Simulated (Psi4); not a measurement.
**SiHF (SMILES F[SiH]): HF/STO-3G**

What is the vertical electron affinity of SiHF at HF/STO-3G? 

The results are computed with Psi4 1.11.

### Step 1. The system as given

The species is SiHF (3 atoms), meant as a singlet with charge 0. As SMILES, `F[SiH]`. The coordinates come from a PBE0-D4/def2-TZVP relaxation.

Bond lengths: F1–Si2 1.612 Å, Si2–H3 1.541 Å. Angles: F1–Si2–H3 96.3°.

### Step 2. Energy and forces at HF/STO-3G

fhsi.dat

```
memory 1600 mb

molecule {
  F     -2.06017942     0.04610932    -1.13818204
  Si     0.35300084     1.18939362     0.32843440
  H      1.68639159    -1.35795719     0.78480326
  units bohr
  symmetry c1
}

set {
  basis         STO-3G
  reference     rhf
  puream        true
  e_convergence 1e-09
  d_convergence 1e-08
  scf_type      pk
}

gradient("scf")
```

Run with:

```bash
psi4 -n 1 fhsi.dat fhsi.out
```

fhsi.out:

```text
Psi4 1.11 release

gradient() will perform analytic gradient computation.

   => Loading Basis Set <=

    Name: STO-3G
    Role: ORBITAL
    Keyword: BASIS

         ---------------------------------------------------------
                                   SCF
                              RHF Reference
                        1 Threads,   1525 MiB Core
         ---------------------------------------------------------

  ==> Geometry <==

    Molecular point group: c1
    Full point group: Cs

    Geometry (in Bohr), charge = 0, multiplicity = 1:

       Center              X                  Y                   Z               Mass
    ------------   -----------------  -----------------  -----------------  -----------------
         F           -1.733620235051    -0.640122291282     0.000000000000    18.998403162730
         SI           1.088083454591     0.508568279681    -0.000000000000    27.976926534650
         H            2.475415081121    -2.050828238211     0.000000000000     1.007825032230

  Running in c1 symmetry.

  Rotational constants: A =      7.46574  B =      0.55951  C =      0.52051 [cm^-1]
  Rotational constants: A = 223817.27009  B =  16773.80361  C =  15604.34839 [MHz]
  Nuclear repulsion =   48.194575458699951

  Charge       = 0
  Multiplicity = 1
  Electrons    = 24
  Nalpha       = 12
  Nbeta        = 12

  ==> Algorithm <==

  SCF Algorithm Type is PK.
  DIIS enabled.
  MOM disabled.
  Fractional occupation disabled.
  Guess Type is SAD.
  Energy threshold   = 1.00e-09
  Density threshold  = 1.00e-08
  Integral threshold = 1.00e-12

  ==> Primary Basis <==

  Basis Set: STO-3G
    Blend: STO-3G
    Number of shells: 9
    Number of basis functions: 15
    Number of Cartesian functions: 15
    Spherical Harmonics?: true
    Max angular momentum: 1

  ==> Integral Setup <==

  Using in-core PK algorithm.
   Calculation information:
      Number of atoms:                   3
      Number of AO shells:               9
      Number of primitives:             27
      Number of atomic orbitals:        15
      Number of basis functions:        15

      Integral cutoff                 1.00e-12
      Number of threads:                 1

  Performing in-core PK
  Using 14520 doubles for integral storage.
  We computed 988 shell quartets total.
  Whereas there are 1035 unique shell quartets.

  ==> DiskJK: Disk-Based J/K Matrices <==

    J tasked:                  Yes
    K tasked:                  Yes
    wK tasked:                  No
    Memory [MiB]:             1144
    Schwarz Cutoff:          1E-12

  Minimum eigenvalue in the overlap matrix is 3.6450440534E-01.
  Reciprocal condition number of the overlap matrix is 2.1146341337E-01.
    Using symmetric orthogonalization.

  ==> Pre-Iterations <==

  SCF Guess: Superposition of Atomic Densities via on-the-fly atomic UHF (no occupation information).

   -------------------------
    Irrep   Nso     Nmo
   -------------------------
     A         15      15
   -------------------------
    Total      15      15
   -------------------------

  ==> Iterations <==

                        Total Energy        Delta E     RMS |[F,P]|

   @RHF iter SAD:  -382.86421933710443   -3.82864e+02   0.00000e+00
   @RHF iter   1:  -384.13401266862024   -1.26979e+00   1.18294e-02 ADIIS/DIIS
   @RHF iter   2:  -384.16633068048833   -3.23180e-02   3.32992e-03 ADIIS/DIIS
   @RHF iter   3:  -384.16830883542411   -1.97815e-03   6.09589e-04 ADIIS/DIIS
   @RHF iter   4:  -384.16842376073299   -1.14925e-04   1.35703e-04 ADIIS/DIIS
   @RHF iter   5:  -384.16843351374644   -9.75301e-06   5.12032e-05 DIIS
   @RHF iter   6:  -384.16843482647863   -1.31273e-06   6.51646e-06 DIIS
   @RHF iter   7:  -384.16843485007627   -2.35976e-08   8.38036e-07 DIIS
   @RHF iter   8:  -384.16843485037742   -3.01156e-10   1.96639e-07 DIIS
   @RHF iter   9:  -384.16843485039425   -1.68257e-11   1.56668e-08 DIIS
   @RHF iter  10:  -384.16843485039476   -5.11591e-13   1.67522e-09 DIIS
  Energy and wave function converged.

  ==> Post-Iterations <==

    Orbital Energies [Eh]
    ---------------------

    Doubly Occupied:

       1A    -67.923716     2A    -25.819379     3A     -5.925472
       4A     -3.943145     5A     -3.942714     6A     -3.940723
       7A     -1.428388     8A     -0.598528     9A     -0.468141
      10A     -0.429625    11A     -0.401785    12A     -0.230890

    Virtual:

      13A      0.233088    14A      0.496054    15A      0.581802

    Final Occupation by Irrep:
              A
    DOCC [    12 ]
    NA   [    12 ]
    NB   [    12 ]

  @RHF Final Energy:  -384.16843485039476

   => Energetics <=

    Nuclear Repulsion Energy =             48.1945754586999513
    One-Electron Energy =                -634.6210068316705701
    Two-Electron Energy =                 202.2579965225757803
    Total Energy =                       -384.1684348503947604

Computation Completed

Properties will be evaluated at   0.000000,   0.000000,   0.000000 [a0]

Properties computed using the SCF density matrix

 Multipole Moments:

 ------------------------------------------------------------------------------------
     Multipole            Electronic (a.u.)      Nuclear  (a.u.)        Total (a.u.)
 ------------------------------------------------------------------------------------

 L = 1.  Multiply by 2.5417464519 to convert [e a0] to [Debye]
 Dipole X            :         -1.8999804            2.1060013            0.2060209
 Dipole Y            :          0.8791616           -0.6919729            0.1871886
 Dipole Z            :          0.0000000            0.0000000            0.0000000
 Magnitude           :                                                    0.2783598

 ------------------------------------------------------------------------------------

	total time  =          0 seconds =       0.00 minutes

         ------------------------------------------------------------
                                   SCF GRAD
         ------------------------------------------------------------

  ==> Geometry <==

    Molecular point group: c1
    Full point group: Cs

    Geometry (in Bohr), charge = 0, multiplicity = 1:

       Center              X                  Y                   Z               Mass
    ------------   -----------------  -----------------  -----------------  -----------------
         F           -1.733620235051    -0.640122291282     0.000000000000    18.998403162730
         SI           1.088083454591     0.508568279681    -0.000000000000    27.976926534650
         H            2.475415081121    -2.050828238211     0.000000000000     1.007825032230

  Nuclear repulsion =   48.194575458699951

  ==> Basis Set <==

  Basis Set: STO-3G
    Blend: STO-3G
    Number of shells: 9
    Number of basis functions: 15
    Number of Cartesian functions: 15
    Spherical Harmonics?: true
    Max angular momentum: 1

  ==> DirectJKGrad: Integral-Direct SCF Gradients <==

    Gradient:                    1
    J tasked:                  Yes
    K tasked:                  Yes
    wK tasked:                  No
    Integrals threads:           1
    Schwarz Cutoff:          1E-12

  -Total Gradient:
     Atom            X                  Y                   Z
    ------   -----------------  -----------------  -----------------
       1       -0.008595802559     0.002580832624    -0.000000000000
       2       -0.011386074230     0.021916038782     0.000000000000
       3        0.019981876791    -0.024496871406    -0.000000000000

	total time  =          0 seconds =       0.00 minutes

    Psi4 run time: 0:00:00.35
```

Run time: 1 s. Hardware: 1 thread of Intel Xeon 6975P-C (Granite Rapids), shared host; peak memory 0.18 GiB.

### Step 3. The doublet anion: a single-point energy at UHF/STO-3G

job.py

```python
import psi4

psi4.set_memory(1600000000)
psi4.set_num_threads(1)
psi4.set_output_file('run.log', False)

m = psi4.geometry("""
-1 2
F     -1.090200     0.024400    -0.602300
Si     0.186800     0.629400     0.173800
H      0.892400    -0.718600     0.415300
symmetry c1
no_reorient
no_com
""")

psi4.set_options({
    'basis': 'STO-3G',
    'reference': 'uhf',
    'puream': True,
    'e_convergence': 1e-09,
    'd_convergence': 1e-08,
    'scf_type': 'pk',
    'maxiter': 200,
})

E = psi4.energy('hf')
print('E =', round(E, 9))
```

Run with:

```bash
python job.py
```

run.log:

```text
h
    h
    h

    -----------------------------------------------------------------------

    Memory:     1.5 GiB
    Threads:    1
                ecpint, einsums, f̶o̶r̶t̶e̶, gauxc, gcp, g̶d̶m̶a̶, geometric, g̶p̶u̶_̶d̶f̶c̶c̶,
                i̶n̶t̶e̶g̶r̶a̶t̶o̶r̶x̶x̶, i̶p̶i̶, libefp, m̶d̶i̶, m̶p̶2̶d̶, m̶r̶c̶c̶, ooo,
                o̶p̶e̶n̶f̶e̶r̶m̶i̶o̶n̶p̶s̶i̶4̶, pcmsolver, p̶s̶i̶4̶f̶o̶c̶k̶c̶i̶, p̶s̶i̶x̶a̶s̶,
                p̶y̶e̶i̶n̶s̶u̶m̶s̶, r̶e̶s̶p̶, s̶i̶m̶i̶n̶t̶, s̶n̶s̶m̶p̶2̶,
                v̶2̶r̶d̶m̶_̶c̶a̶s̶s̶c̶f̶

   => Loading Basis Set <=

    Name: STO-3G
    Role: ORBITAL
    Keyword: BASIS

         ---------------------------------------------------------
                                   SCF
                              UHF Reference
                        1 Threads,   1525 MiB Core
         ---------------------------------------------------------

  ==> Geometry <==

    Molecular point group: c1
    Full point group: C1

    Geometry (in Angstrom), charge = -1, multiplicity = 2:

       Center              X                  Y                   Z               Mass
    ------------   -----------------  -----------------  -----------------  -----------------
         F           -1.090200000000     0.024400000000    -0.602300000000    18.998403162730
         SI           0.186800000000     0.629400000000     0.173800000000    27.976926534650
         H            0.892400000000    -0.718600000000     0.415300000000     1.007825032230

  Running in c1 symmetry.

  Rotational constants: A =      1.49598  B =      0.51685  C =      0.38414 [cm^-1]
  Rotational constants: A =  44848.24849  B =  15494.82255  C =  11516.08031 [MHz]
  Nuclear repulsion =   48.194575348987868

  Charge       = -1
  Multiplicity = 2
  Electrons    = 25
  Nalpha       = 13
  Nbeta        = 12

  ==> Algorithm <==

  SCF Algorithm Type is PK.
  DIIS enabled.
  MOM disabled.
  Fractional occupation disabled.
  Guess Type is SAD.
  Energy threshold   = 1.00e-09
  Density threshold  = 1.00e-08
  Integral threshold = 1.00e-12

  ==> Primary Basis <==

  Basis Set: STO-3G
    Blend: STO-3G
    Number of shells: 9
    Number of basis functions: 15
    Number of Cartesian functions: 15
    Spherical Harmonics?: true
    Max angular momentum: 1

  ==> Integral Setup <==

  Using in-core PK algorithm.
   Calculation information:
      Number of atoms:                   3
      Number of AO shells:               9
      Number of primitives:             27
      Number of atomic orbitals:        15
      Number of basis functions:        15

      Integral cutoff                 1.00e-12
      Number of threads:                 1

  Performing in-core PK
  Using 14520 doubles for integral storage.
  We computed 988 shell quartets total.
  Whereas there are 1035 unique shell quartets.

  ==> DiskJK: Disk-Based J/K Matrices <==

    J tasked:                  Yes
    K tasked:                  Yes
    wK tasked:                  No
    Memory [MiB]:             1144
    Schwarz Cutoff:          1E-12

  Minimum eigenvalue in the overlap matrix is 3.6450440727E-01.
  Reciprocal condition number of the overlap matrix is 2.1146341481E-01.
    Using symmetric orthogonalization.

  ==> Pre-Iterations <==

  SCF Guess: Superposition of Atomic Densities via on-the-fly atomic UHF (no occupation information).

   -------------------------
    Irrep   Nso     Nmo
   -------------------------
     A         15      15
   -------------------------
    Total      15      15
   -------------------------

  ==> Iterations <==

                        Total Energy        Delta E     RMS |[F,P]|

   @UHF iter SAD:  -382.86421933099950   -3.82864e+02   0.00000e+00
   @UHF iter   1:  -383.92855734948347   -1.06434e+00   8.69733e-03 ADIIS/DIIS
   @UHF iter   2:  -383.94679241412234   -1.82351e-02   1.61913e-03 ADIIS/DIIS
   @UHF iter   3:  -383.94747565078478   -6.83237e-04   5.33442e-04 ADIIS/DIIS
   @UHF iter   4:  -383.94758509766552   -1.09447e-04   1.81233e-04 ADIIS/DIIS
   @UHF iter   5:  -383.94760300189211   -1.79042e-05   6.94158e-05 DIIS
   @UHF iter   6:  -383.94760620587846   -3.20399e-06   2.48490e-05 DIIS
   @UHF iter   7:  -383.94760666073671   -4.54858e-07   5.28622e-06 DIIS
   @UHF iter   8:  -383.94760667834595   -1.76092e-08   1.49555e-06 DIIS
   @UHF iter   9:  -383.94760667967449   -1.32854e-09   6.32642e-07 DIIS
   @UHF iter  10:  -383.94760667996343   -2.88935e-10   1.30193e-07 DIIS
   @UHF iter  11:  -383.94760667997423   -1.08002e-11   3.50039e-08 DIIS
   @UHF iter  12:  -383.94760667997468   -4.54747e-13   7.31916e-09 DIIS
  Energy and wave function converged.

  ==> Post-Iterations <==

   @Spin Contamination Metric:   4.106126207E-03
   @S^2 Expected:                7.500000000E-01
   @S^2 Observed:                7.541061262E-01
   @S   Expected:                5.000000000E-01
   @S   Observed:                5.000000000E-01

    Orbital Energies [Eh]
    ---------------------

    Alpha Occupied:

       1A    -67.379600     2A    -25.405048     3A     -5.422954
       4A     -3.461388     5A     -3.437000     6A     -3.435150
       7A     -1.075905     8A     -0.271086     9A     -0.122312
      10A     -0.118117    11A     -0.056025    12A      0.105377
      13A      0.209774

    Alpha Virtual:

      14A      0.860230    15A      0.940459

    Beta Occupied:

       1A    -67.370540     2A    -25.403092     3A     -5.407942
       4A     -3.431014     5A     -3.428676     6A     -3.406799
       7A     -1.066873     8A     -0.221943     9A     -0.114135
      10A     -0.073514    11A     -0.052588    12A      0.140342

    Beta Virtual:

      13A      0.676401    14A      0.884235    15A      0.978300

    Final Occupation by Irrep:
              A
    DOCC [    12 ]
    SOCC [     1 ]
    NA   [    13 ]
    NB   [    12 ]

  @UHF Final Energy:  -383.94760667997468

   => Energetics <=

    Nuclear Repulsion Energy =             48.1945753489878683
    One-Electron Energy =                -644.5781613508900136
    Two-Electron Energy =                 212.4359793219274479
    Total Energy =                       -383.9476066799746832

  UHF NO Occupations:
  HONO-2 :   11  A 1.9994732
  HONO-1 :   12  A 1.9984724
  HONO-0 :   13  A 1.0000000
  LUNO+0 :   14  A 0.0015276
  LUNO+1 :   15  A 0.0005268

Computation Completed

Properties will be evaluated at   0.000000,   0.000000,   0.000000 [a0]

Properties computed using the SCF density matrix

 Multipole Moments:

 ------------------------------------------------------------------------------------
     Multipole            Electronic (a.u.)      Nuclear  (a.u.)        Total (a.u.)
 ------------------------------------------------------------------------------------

 L = 1.  Multiply by 2.5417464519 to convert [e a0] to [Debye]
 Dipole X            :         11.8370817          -11.9132114           -0.0761297
 Dipole Y            :        -16.2821094           15.7085374           -0.5735720
 Dipole Z            :          4.7545560           -4.8607535           -0.1061975
 Magnitude           :                                                    0.5882674

 ------------------------------------------------------------------------------------

	total time  =          0 seconds =       0.00 minutes
```

Standard output:

```text
E = -383.94760668
```

It took 1 s on 1 thread of Intel Xeon 6975P-C (Granite Rapids), shared host; peak memory 0.18 GiB.

### Step 4. Outcome

Level: HF/STO-3G.

| quantity | value |
| --- | --- |
| singlet SiHF: total energy | -384.16843 Eh |
| singlet SiHF: dipole moment | 0.71 D |
| singlet SiHF: HOMO energy | -6.28 eV |
| singlet SiHF: LUMO energy | 6.34 eV |
| singlet SiHF: HOMO–LUMO gap | 12.63 eV |
| singlet SiHF: largest force on an atom | 1.626 eV/Å |
| doublet anion: total energy | -383.94761 Eh |
| doublet anion: HOMO energy (highest over α and β) | 5.71 eV |
| doublet anion: LUMO energy (lowest over α and β) | 18.41 eV |
| doublet anion: ⟨S²⟩ | 0.754 |
| vertical electron affinity (to the doublet anion) | -6.009 eV |

In words: The anion lies 6.01 eV (139 kcal/mol) above the neutral: the electron isn't bound at this level, and such a value depends on the basis. Without diffuse functions anions come out too high. Hartree–Fock misses the correlation that binds many anions. The largest force (singlet SiHF) is 1.63 eV/Å: the shape isn't a stationary point for this species at this level. In a minimal basis such a difference can be off by several eV, whatever the method. The HOMO (doublet anion) lies at positive energy, 5.71 eV: the electron is unbound at this level or held by a compact basis; values depend on the basis.
